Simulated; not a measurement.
# Which method gave which barrier?

Saddle point of C$_{2}$H$_{4}$ClF, closed shell (C₂H₄ClF (CC(F)Cl) → C₂H₃Cl (C=CCl) + HF; bonds formed: F1–H8; bonds broken: F1–C2, C5–H8), PBE0-D4/def2-TZVP structure:

```
8
angstrom
F -1.2239 -0.7213 1.0440
C 0.4211 -0.5218 0.0213
Cl 0.3027 -1.7517 -1.1338
H 0.9835 -0.8026 0.9012
C 0.0777 0.8027 -0.2725
H 0.5696 1.5692 0.3164
H -0.1857 1.0477 -1.2935
H -0.9447 0.3777 0.4170
```

Computed with an electronic-structure code (basis: def2-TZVPP, with def2-QZVPP for the basis limit); correlated methods freeze the cores. Extrapolation: Hartree–Fock as exp(−7.88 √X), correlation as X^−2.97. Four methods, as single points on the PBE0-D4 structures, gave these electronic barriers from the start structure: 2.424, 2.796, 2.895, 3.596 eV.

The methods were, in alphabetical order, HF, MP2, PBE-D4, PBE0-D4. Which gave which? (Judge from chemistry; the calculation decides.)

By the calculation: PBE-D4 2.424; PBE0-D4 2.796; MP2 2.895; HF 3.596 eV. For comparison, CCSD(T) at an estimated basis limit (MP2 extrapolated from triple and quadruple zeta, plus CCSD(T) − MP2 in triple zeta) gives 2.898 eV.

T1 diagnostic: at most 0.020.

For scale, one of the runs: CCSD(T)/def2-TZVPP, 191 basis functions, launched by `dft run in.yaml --threads 2 --pin off --events-out ev --progress --plain --max-ram 4352MiB`. The run took 72 s on 2 CPU threads of an Arm Neoverse V2 (shared host), with 2.2 GiB of host memory at its peak.
